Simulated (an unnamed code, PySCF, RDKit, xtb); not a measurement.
**Solving CH6AlB, step by step**

Only the formula CH6AlB is given. Aim: find the structure of lowest free energy at 298.15 K, then its properties.

The funnel: GFN2-xTB relaxations, single points with a density functional, relaxations at PBE0-D4/def2-TZVP, harmonic vibrations, and a last energy at a higher level. All values are calculated.

4 further runs of the same task are left out: 4 set aside as unsound or not needed.

## Step 1: Possible bonding patterns

All bonding patterns within simple valence rules are listed by program: one Lewis structure each, at most two rings and one unusual centre or charged pair. O–O, O–halogen and N–halogen bonds and N–N–N chains are not drawn. That gives 9 candidates.

| label | SMILES | spin |
| --- | --- | --- |
| c011 | [BH2][AlH][CH3] | singlet |
| c028 | [BH3-][Al+][CH3] | singlet |
| c098 | [BH3-][CH+][AlH2] | singlet |
| c487 | C[B+][AlH3-] | singlet |
| c718 | [BH+][AlH2-][CH3] | singlet |
| c735 | C[BH2-][AlH+] | singlet |
| c742 | B[CH2][AlH2] | singlet |
| c801 | [CH2+][BH2-][AlH2] | singlet |
| c915 | C[BH][AlH2] | singlet |

Candidates are built by distance geometry, with a force field where one applies, in up to four conformers (letters a to d). 2 starts with atoms placed at random are added, to find patterns that the rules miss.

## Step 2: First filter: tight binding

All 11 starts are relaxed the same way. One of them, c735a (enumerated, embedded by distance geometry and UFF), in full:

start.xyz

```xyz
9
c735a
C     -0.463400    -1.398252    -1.672062
Al    -2.034650    -1.644396     0.946370
B     -1.281604    -0.444797    -0.629051
H      0.397444    -1.930509    -1.144447
H     -1.211741    -2.132730    -2.045561
H     -0.095726    -0.802424    -2.487032
H     -0.511831     0.312491    -0.163438
H     -2.127625     0.083028    -1.186480
H     -2.622805    -2.510895     2.173244
```

Started as:

```sh
$ xtb start.xyz --gfn 2 --opt
```

The log of the run, shortened:

```text
* xtb version 6.7.1
[...]
          :  # basis functions                  24          :
[...]
          :  # electrons                        16          :
[...]
          :  Hamiltonian                  GFN2-xTB          :
[...]
          :  net charge                          0          :
          :  unpaired electrons                  0          :
[...]
   *** convergence criteria satisfied after 16 iterations ***
[...]
   *** GEOMETRY OPTIMIZATION CONVERGED AFTER 5 ITERATIONS ***
[...]
   *** convergence criteria satisfied after 3 iterations ***
[...]
         ::                     SUMMARY                     ::
         :::::::::::::::::::::::::::::::::::::::::::::::::::::
         :: total energy              -7.445868094947 Eh    ::
         :: gradient norm              0.000715032565 Eh/a0 ::
         :: HOMO-LUMO gap              3.091580850193 eV    ::
         ::.................................................::
         :: SCC energy                -7.534724155139 Eh    ::
         :: -> isotropic ES            0.031071962351 Eh    ::
         :: -> anisotropic ES          0.010598892371 Eh    ::
         :: -> anisotropic XC         -0.008069766294 Eh    ::
         :: -> dispersion             -0.004008652552 Eh    ::
         :: repulsion energy           0.088856060192 Eh    ::
         :: add. restraining           0.000000000000 Eh    ::
         :: total charge              -0.000000000000 e     ::
         :::::::::::::::::::::::::::::::::::::::::::::::::::::
[...]
         8        2.0000           -0.3427674              -9.3272 (HOMO)
         9                         -0.2291539              -6.2356 (LUMO)
[...]
     #   Z          covCN         q      C6AA      α(0)
     1   6 C        3.679    -0.166    23.973     7.013
     2  13 Al       1.782     0.322   188.072    33.491
     3   5 B        3.642     0.104    20.498     7.375
     4   1 H        0.924     0.010     2.891     2.659
     5   1 H        0.924     0.010     2.890     2.659
     6   1 H        0.925     0.027     2.631     2.536
     7   1 H        0.927    -0.071     4.644     3.370
     8   1 H        0.926    -0.071     4.647     3.371
     9   1 H        0.862    -0.165     8.563     4.583
[...]
     #   Z sym  total        # sym  WBO       # sym  WBO       # sym  WBO
 ---------------------------------------------------------------------------
     1   6 C    3.969 --     6 H    0.981     4 H    0.975     5 H    0.975
                             3 B    0.906     2 Al   0.129
     2  13 Al   2.457 --     3 B    1.035     9 H    0.929     8 H    0.159
                             7 H    0.159     1 C    0.129
     3   5 B    3.645 --     2 Al   1.035     1 C    0.906     7 H    0.828
                             8 H    0.828
     4   1 H    1.000 --     1 C    0.975
     5   1 H    1.000 --     1 C    0.975
     6   1 H    0.998 --     1 C    0.981
     7   1 H    0.995 --     3 B    0.828     2 Al   0.159
     8   1 H    0.995 --     3 B    0.828     2 Al   0.159
     9   1 H    0.972 --     2 Al   0.929
 ---------------------------------------------------------------------------
[...]
molecular dipole:
                 x           y           z       tot (Debye)
 q only:       -0.152       0.007       0.253
   full:       -0.088      -0.168       0.189       0.681
molecular quadrupole (traceless):
[...]
          | TOTAL ENERGY               -7.445868094947 Eh   |
          | GRADIENT NORM               0.000715032565 Eh/α |
          | HOMO-LUMO GAP               3.091580850193 eV   |
           -------------------------------------------------
[...]
```

## Step 3: What the search left

11 of the 11 relaxations converged; 5 ended on a minimum already found. 6 distinct structures remain:

| label | start | SMILES after | spin | energy (kcal/mol) | note |
| --- | --- | --- | --- | --- | --- |
| c098a | drawn and random | [BH2]1[CH2][AlH2]1 ‡ | singlet | 0.0 | bonds changed |
| c028a | drawn | [BH3-][Al+][CH3] | singlet | 12.4 |  |
| c735a | drawn | C[BH2-][AlH+] | singlet | 18.1 |  |
| c915a | drawn | C[BH][AlH2] | singlet | 20.2 |  |
| c718a | drawn | [BH2][AlH][CH3] | singlet | 28.5 | bonds changed |
| c211 | random | [BH2][AlH][CH3] | singlet | 28.8 |  |

‡ marks the bonded skeleton alone, with all bonds drawn single: no Lewis structure was assigned that passes a check against the bond lengths.

## Step 4: Screening with a density functional

A choice of the minima (the low ones first, few conformers of a pattern, up to a cap) and the lowest that fell apart get a single point at r2SCAN-D4/def2-SVP on the tight-binding geometry, and one at HF/STO-3G for comparison. The lowest singlets are also tried as triplets at the same geometry (label ending in t). The first, c098a:

input.yaml

```yaml
crystal:
  periodic: [false, false, false]
  atoms:
    - symbol: C
      position_ang: [-0.619011, -0.362094, -0.505293]
    - symbol: Al
      position_ang: [-2.352165, -1.383854, -0.363734]
    - symbol: B
      position_ang: [-0.041835, -1.566675, -1.241143]
    - symbol: H
      position_ang: [-0.156483, -1.666313, -2.409198]
    - symbol: H
      position_ang: [0.454665, -2.452622, -0.645023]
    - symbol: H
      position_ang: [-0.799408, 0.561711, -1.064253]
    - symbol: H
      position_ang: [-0.258478, -0.135433, 0.502902]
    - symbol: H
      position_ang: [-3.483631, -1.290236, -1.419630]
    - symbol: H
      position_ang: [-2.715894, -2.278567, 0.849135]
basis:
  gaussian:
    orbitals: def2-SVP
total_charge: 0
hamiltonian:
  xc: {name: r2SCAN}
  dispersion: d4
scf:
  lower_state_search: off
```

Started as:

```sh
$ dft run input.yaml --threads 2 --pin off --max-ram 4350MiB --events-out events.jsonl --progress --plain --runs-dir runs
```

The log of the run, shortened:

```text
Warning: RAYON_NUM_THREADS=2 ignored (pool sized by the plan → 2); use --threads N
Functional definition: r2SCAN
  name "r2SCAN"
[...]
853 factors; their error is unknown
[...]
mean field -8401.54176972 eV, -308.7509652678 hartree, gradient 1.3e-6 eV, S^2 0.000000; 0 other end points of the search recorded, 0 dependent functions left out
reference -8401.54178157 eV, -308.7509657032 hartree; 15, 15 occupied and 61, 61 virtual orbitals, 853 factors
Total energy: -8401.57407403 eV, -308.7521524292 hartree
Checks for a lower state left out: stability, starts, cluster_reference, orbital_swaps, neighbouring_geometries, increment
```

Wall time 2 s (2 threads of Intel Xeon at 2.50GHz (Skylake/Cascade Lake), shared host).

Relative energies in kcal/mol, each column from its lowest structure that stays in one piece:

| label | SMILES | spin | GFN2-xTB | HF/STO-3G | r2SCAN-D4/def2-SVP |
| --- | --- | --- | --- | --- | --- |
| c098a | [BH2]1[CH2][AlH2]1 ‡ | singlet | 0.0 | 0.0 | 0.0 |
| c028a | [BH3-][Al+][CH3] | singlet | 12.4 | 3.9 | 4.6 |
| c211 | [BH2][AlH][CH3] | singlet | 28.8 | 8.1 | 15.5 |
| c735a | C[BH2-][AlH+] | singlet | 18.1 | 18.2 | 16.1 |
| c915a | C[BH][AlH2] | singlet | 20.2 | 20.2 | 18.4 |
| c718a | [BH2][AlH][CH3] | singlet | 28.5 | 11.5 | 20.5 |
| c211t | [BH2][AlH][CH3] | triplet | – | – | 68.8 |
| c028at | [BH3-][Al+][CH3] | triplet | – | – | 77.5 |
| c098at | [BH2]1[CH2][AlH2]1 ‡ | triplet | – | – | 78.9 |

‡ marks the bonded skeleton alone, with all bonds drawn single: no Lewis structure was assigned that passes a check against the bond lengths.

## Step 5: Relaxing the best candidates

5 candidates are relaxed at PBE0-D4/def2-TZVP (chosen among the lowest in one piece). The first, c098a:

input.yaml

```yaml
crystal:
  periodic: [false, false, false]
  atoms:
    - {symbol: C, position_ang: [-0.619011, -0.362094, -0.505293]}
    - {symbol: Al, position_ang: [-2.352165, -1.383854, -0.363734]}
    - {symbol: B, position_ang: [-0.041835, -1.566675, -1.241143]}
    - {symbol: H, position_ang: [-0.156483, -1.666313, -2.409198]}
    - {symbol: H, position_ang: [0.454665, -2.452622, -0.645023]}
    - {symbol: H, position_ang: [-0.799408, 0.561711, -1.064253]}
    - {symbol: H, position_ang: [-0.258478, -0.135433, 0.502902]}
    - {symbol: H, position_ang: [-3.483631, -1.290236, -1.419630]}
    - {symbol: H, position_ang: [-2.715894, -2.278567, 0.849135]}
basis:
  gaussian: {orbitals: def2-TZVP}
hamiltonian: {xc: {name: PBE0}, dispersion: d4}
scf: {lower_state_search: "off"}
relax: {f_tol: 0.003}
```

Started as:

```sh
$ dft run input.yaml --threads 2 --pin off --max-ram 4350MiB --events-out events.jsonl --progress --plain --runs-dir runs
```

The log of the run, shortened:

```text
Warning: RAYON_NUM_THREADS=2 ignored (pool sized by the plan → 2); use --threads N
[...]
Functional definition: PBE0
  name "PBE0"
[...]
892 factors; their error is unknown
[...]
mean field -8402.25957708 eV, -308.7773442016 hartree, gradient 2.8e-6 eV, S^2 0.000000; 0 other end points of the search recorded, 0 dependent functions left out
[...]
reference -8402.25961315 eV, -308.7773455273 hartree; 15, 15 occupied and 120, 120 virtual orbitals, 892 factors
relax step   1: F+E_penalty+E_count = -8402.37492112 eV  Δ(F+E_penalty+E_count) = +0.000e0 eV  max|allowed force component| = 1.261e0 eV/Å  Δτ_max = 0.0000 Å  (15 SCF iters, accepted)
[...]
relax step   3: F+E_penalty+E_count = -8402.51429753 eV  Δ(F+E_penalty+E_count) = -5.881e-2 eV  max|allowed force component| = 2.082e-1 eV/Å  Δτ_max = 0.0509 Å  (20 SCF iters, accepted)
[...]
Atom 0 at    -0.683667    -0.502212    -0.545594 Å, force     0.000373    -0.002390    -0.001037 eV/Å
Atom 1 at    -2.466603    -1.338683    -0.304778 Å, force     0.000418     0.000124    -0.000399 eV/Å
Atom 2 at     0.101768    -1.557176    -1.286135 Å, force     0.001103     0.002195     0.001315 eV/Å
Atom 3 at     0.071316    -1.616452    -2.484654 Å, force    -0.000722    -0.000011     0.000110 eV/Å
Atom 4 at     0.692729    -2.414342    -0.688689 Å, force    -0.000611    -0.000397     0.000083 eV/Å
Atom 5 at    -0.939083     0.404906    -1.102337 Å, force    -0.000169     0.000431    -0.000008 eV/Å
Atom 6 at    -0.389914    -0.302525     0.489617 Å, force     0.000229     0.000141    -0.000431 eV/Å
Atom 7 at    -3.590282    -1.095897    -1.393907 Å, force    -0.000397     0.000135    -0.000043 eV/Å
Atom 8 at    -2.768505    -2.151702     1.020240 Å, force    -0.000224    -0.000226     0.000410 eV/Å
Dipole moment:    -0.125045     0.192134     0.128551 e Å
Checks for a lower state left out: stability, starts, cluster_reference, orbital_swaps, neighbouring_geometries, increment
```

It took 32 s on 2 threads of Intel Xeon at 2.50GHz (Skylake/Cascade Lake), shared host.

Energy change by step (eV): 0.0000, -0.0806, -0.1394, -0.1531, -0.1671, -0.1717, -0.1722, -0.1722, -0.1722, -0.1722.

After the run. Bond lengths: C1–Al2 1.984 Å, C1–B3 1.509 Å, B3–H4 1.200 Å, B3–H5 1.200 Å, C1–H6 1.095 Å, C1–H7 1.094 Å, Al2–H8 1.584 Å, Al2–H9 1.584 Å. Some angles: Al2–C1–B3 103.4°, C1–Al2–H8 119.3°, C1–Al2–H9 119.3°, Al2–C1–H6 101.6°, Al2–C1–H7 101.7°, B3–C1–H6 116.8°, B3–C1–H7 116.9°, C1–B3–H4 120.7°, C1–B3–H5 120.7°, H8–Al2–H9 121.3°.

## Step 6: Ranking at PBE0-D4/def2-TZVP

| label | spin | r2SCAN-D4/def2-SVP (kcal/mol) | PBE0-D4/def2-TZVP, relaxed (kcal/mol) | time | note |
| --- | --- | --- | --- | --- | --- |
| c098a | singlet | 0.0 | 0.0 | 32 s | rearranged to B[CH2][AlH2] |
| c028a | singlet | 4.6 | 4.6 | 1.9 min |  |
| c735a | singlet | 16.1 | 9.3 | 46 s |  |
| c915a | singlet | 18.4 | 15.6 | 93 s |  |
| c211 | singlet | 15.5 | 17.4 | 2 min |  |

c098a: Bond lengths: C1–Al2 1.984 Å, C1–B3 1.509 Å, B3–H4 1.200 Å, B3–H5 1.200 Å, C1–H6 1.095 Å, C1–H7 1.094 Å, Al2–H8 1.584 Å, Al2–H9 1.584 Å. Some angles: Al2–C1–B3 103.4°, C1–Al2–H8 119.3°, C1–Al2–H9 119.3°, Al2–C1–H6 101.6°, Al2–C1–H7 101.7°, B3–C1–H6 116.8°, B3–C1–H7 116.9°, C1–B3–H4 120.7°, C1–B3–H5 120.7°, H8–Al2–H9 121.3°.

c028a: Bond lengths: C1–Al2 1.955 Å, Al2–B3 2.023 Å, B3–H4 1.253 Å, B3–H5 1.200 Å, B3–H6 1.200 Å, C1–H7 1.094 Å, C1–H8 1.095 Å, C1–H9 1.095 Å. Some angles: C1–Al2–B3 151.5°, Al2–C1–H7 112.1°, Al2–C1–H8 110.7°, Al2–C1–H9 110.7°, Al2–B3–H4 76.0°, Al2–B3–H5 113.4°, Al2–B3–H6 113.1°, H7–C1–H8 107.8°, H7–C1–H9 107.8°, H8–C1–H9 107.5°.

c735a: Bond lengths: C1–B3 1.566 Å, Al2–B3 2.003 Å, C1–H4 1.092 Å, C1–H5 1.092 Å, C1–H6 1.096 Å, B3–H7 1.245 Å, B3–H8 1.245 Å, Al2–H9 1.603 Å. Some angles: C1–B3–Al2 145.9°, C1–B3–H7 122.0°, C1–B3–H8 122.0°, Al2–B3–H7 74.1°, Al2–B3–H8 74.1°, B3–C1–H4 112.1°, B3–C1–H5 112.1°, B3–C1–H6 110.5°, B3–Al2–H9 127.7°, H7–B3–H8 105.4°.

c915a: Bond lengths: C1–B3 1.558 Å, Al2–B3 2.128 Å, C1–H4 1.091 Å, C1–H5 1.094 Å, C1–H6 1.105 Å, B3–H7 1.207 Å, Al2–H8 1.596 Å, Al2–H9 1.597 Å. Some angles: C1–B3–Al2 127.0°, C1–B3–H7 115.2°, Al2–B3–H7 117.7°, B3–C1–H4 117.4°, B3–C1–H5 114.1°, B3–C1–H6 102.8°, B3–Al2–H8 121.4°, B3–Al2–H9 121.9°, H4–C1–H5 109.8°, H4–C1–H6 106.5°.

## Step 7: Vibrations and thermal terms

The lowest few in one piece go on as finalists (c915a, c211 drop out). Harmonic vibrations at PBE0-D4/def2-TZVP test each finalist and give the zero-point energy and the thermal terms. The first, c098a:

input.yaml

```yaml
crystal:
  periodic: [false, false, false]
  atoms:
    - {symbol: C, position_ang: [-0.683667, -0.502212, -0.545594]}
    - {symbol: Al, position_ang: [-2.466603, -1.338683, -0.304778]}
    - {symbol: B, position_ang: [0.101768, -1.557176, -1.286135]}
    - {symbol: H, position_ang: [0.071316, -1.616452, -2.484654]}
    - {symbol: H, position_ang: [0.692729, -2.414342, -0.688689]}
    - {symbol: H, position_ang: [-0.939083, 0.404906, -1.102337]}
    - {symbol: H, position_ang: [-0.389914, -0.302525, 0.489617]}
    - {symbol: H, position_ang: [-3.590282, -1.095897, -1.393907]}
    - {symbol: H, position_ang: [-2.768505, -2.151702, 1.020240]}
basis:
  gaussian:
    orbitals: def2-TZVP
scf:
  lower_state_search: "off"
phonons: {}
hamiltonian:
  xc: pbe0
  dispersion: d4
```

Started as:

```sh
$ dft run input.yaml --threads 2 --pin off --max-ram 4350MiB --events-out events.jsonl --progress --plain --runs-dir runs
```

The log of the run, shortened:

```text
Warning: RAYON_NUM_THREADS=2 ignored (pool sized by the plan → 2); use --threads N
[... 2 set-up lines as earlier in the session ...]
[...]
892 factors; their error is unknown
[...]
mean field -8402.43402374 eV, -308.7837549979 hartree, gradient 5.0e-6 eV, S^2 0.000000; 0 other end points of the search recorded, 0 dependent functions left out
[...]
reference -8402.43406057 eV, -308.7837563516 hartree; 15, 15 occupied and 120, 120 virtual orbitals, 892 factors
[...]
892 factors; their error is unknown
mean field -8402.43395877 eV, -308.7837526104 hartree, gradient 9.9e-7 eV, S^2 0.000000; 0 other end points of the search recorded, 0 dependent functions left out
[...]
reference -8402.43399560 eV, -308.7837539641 hartree; 15, 15 occupied and 120, 120 virtual orbitals, 892 factors
[...]
892 factors; their error is unknown
[...]
Atom 2 at     0.101768    -1.557176    -1.286135 Å, force     0.001064     0.002310     0.001382 eV/Å
Atom 3 at     0.071316    -1.616452    -2.484654 Å, force    -0.000719    -0.000020     0.000123 eV/Å
Atom 4 at     0.692729    -2.414342    -0.688689 Å, force    -0.000619    -0.000404     0.000067 eV/Å
Atom 5 at    -0.939083     0.404906    -1.102337 Å, force    -0.000194     0.000433     0.000023 eV/Å
Atom 6 at    -0.389914    -0.302525     0.489617 Å, force     0.000180     0.000158    -0.000410 eV/Å
Atom 7 at    -3.590282    -1.095897    -1.393907 Å, force    -0.000402     0.000126    -0.000051 eV/Å
Atom 8 at    -2.768505    -2.151702     1.020240 Å, force    -0.000208    -0.000231     0.000406 eV/Å
Dipole moment:    -0.125045     0.192134     0.128550 e Å
Vibrations: 48.22 163.04 218.62 491.09 554.16 575.06 675.56 784.96 857.97 874.67 1011.53 1067.81 1081.30 1260.20 1417.95 1931.58 1942.16 2554.64 2624.95 3051.75 3129.08 cm⁻¹, zero-point energy 1.631403 eV
Checks for a lower state left out: stability, starts, cluster_reference, orbital_swaps, neighbouring_geometries, increment
```

Run time: 2.5 min. Hardware: 2 threads of Intel Xeon at 2.50GHz (Skylake/Cascade Lake), shared host.

## Step 8: Thermal terms of the finalists

At 298.15 K and 1 atm, ideal gas, rigid rotor and harmonic oscillator:

| label | SMILES | spin | point group | lowest mode (cm⁻¹) | zero-point (kcal/mol) | G − E (kcal/mol) |
| --- | --- | --- | --- | --- | --- | --- |
| c098a | B[CH2][AlH2] | singlet | Cs | 48 | 37.6 | 19.8 |
| c028a | [BH3-][Al+][CH3] | singlet | Cs | 49 | 39.3 | 20.8 |
| c735a | C[BH2-][AlH+] | singlet | Cs | 160 | 39.7 | 22.6 |

## Step 9: The final energy

Each finalist gets a single point at CCSD(T)/def2-TZVP.

c098a, CCSD(T)/def2-TZVP:

Changes to input.yaml since step 7:

```diff
@@ -15,7 +15,4 @@
     orbitals: def2-TZVP
-scf:
-  lower_state_search: "off"
-phonons: {}
-hamiltonian:
-  xc: pbe0
-  dispersion: d4
+correlation:
+  method: ccsd_t
+  frozen_orbitals: {H: 0, C: 1, Al: 5, B: 1}
```

Started as:

```sh
$ dft run input.yaml --threads 2 --pin off --max-ram 4350MiB --events-out events.jsonl --progress --plain --runs-dir runs
```

The log of the run, shortened:

```text
Warning: RAYON_NUM_THREADS=2 ignored (pool sized by the plan → 2); use --threads N
Functional definition: HF
  name "HF"
[...]
912 factors; integrals over basis functions are off by at most 1.2e-3 eV
[...]
mean field -8380.25456093 eV, -307.9686747737 hartree, gradient 5.7e-6 eV, S^2 0.000000; 0 other end points of the search recorded, 0 dependent functions left out
7 core orbitals not correlated: weight in the atoms' cores, before any rotation towards them, 1.000 or more for the frozen orbitals, at most 0.000 for the correlated occupied ones
reference -8380.25456093 eV, -307.9686747737 hartree; 8, 8 occupied and 120, 120 virtual orbitals, 912 factors
second order -9.50720664 eV of doubles, -0.00000000 eV of singles
cycle   1  -10.35260689 eV  change   -8.5e-1 eV  update   7.6e-2
[...]
cycle  10  -10.73960978 eV  change    5.2e-6 eV  update   1.0e-5
perturbative correction -0.36979017 eV, -0.0135895380 hartree
Total energy: -8391.36396088 eV, -308.3769376914 hartree
```

It took 13 s on 2 threads of Intel Xeon at 2.50GHz (Skylake/Cascade Lake), shared host; peak memory 0.72 GiB.

## Step 10: c028a at CCSD(T)/def2-TZVP

input.yaml

```yaml
crystal:
  periodic: [false, false, false]
  atoms:
    - symbol: C
      position_ang: [-2.878100, -1.151819, -0.165110]
    - symbol: Al
      position_ang: [-1.008102, -0.676970, -0.478403]
    - symbol: B
      position_ang: [0.824816, -1.076889, -1.234747]
    - symbol: H
      position_ang: [0.143808, -2.083063, -1.541235]
    - symbol: H
      position_ang: [1.645228, -1.316569, -0.392423]
    - symbol: H
      position_ang: [1.098544, -0.401278, -2.188278]
    - symbol: H
      position_ang: [-3.412695, -0.375480, 0.389212]
    - symbol: H
      position_ang: [-3.402439, -1.307310, -1.113868]
    - symbol: H
      position_ang: [-2.950638, -2.082430, 0.407566]
basis:
  gaussian:
    orbitals: def2-TZVP
correlation:
  method: ccsd_t
  frozen_orbitals: {H: 0, C: 1, Al: 5, B: 1}
```

Started as:

```sh
$ dft run input.yaml --threads 2 --pin off --max-ram 4350MiB --events-out events.jsonl --progress --plain --runs-dir runs
```

The log of the run, shortened:

```text
Warning: RAYON_NUM_THREADS=2 ignored (pool sized by the plan → 2); use --threads N
[... 2 set-up lines as earlier in the session ...]
[...]
913 factors; integrals over basis functions are off by at most 1.2e-3 eV
[...]
mean field -8379.29741170 eV, -307.9335001883 hartree, gradient 7.4e-6 eV, S^2 0.000000; 0 other end points of the search recorded, 0 dependent functions left out
7 core orbitals not correlated: weight in the atoms' cores, before any rotation towards them, 1.000 or more for the frozen orbitals, at most 0.000 for the correlated occupied ones
reference -8379.29741170 eV, -307.9335001883 hartree; 8, 8 occupied and 120, 120 virtual orbitals, 913 factors
second order -10.03039339 eV of doubles, -0.00000000 eV of singles
cycle   1  -10.85769026 eV  change   -8.3e-1 eV  update   8.0e-2
[...]
cycle   9  -11.23673075 eV  change    4.7e-6 eV  update   1.3e-5
perturbative correction -0.43821032 eV, -0.0161039322 hartree
Total energy: -8390.97235277 eV, -308.3625463589 hartree
```

Run time: 13 s. Hardware: 2 threads of Intel Xeon at 2.50GHz (Skylake/Cascade Lake), shared host; peak memory 0.72 GiB.

For c735a the log finds that unrestricted Hartree-Fock orbitals lie lower, a sign to watch the closed-shell reference there.

(Continued in part 2 of 2.)
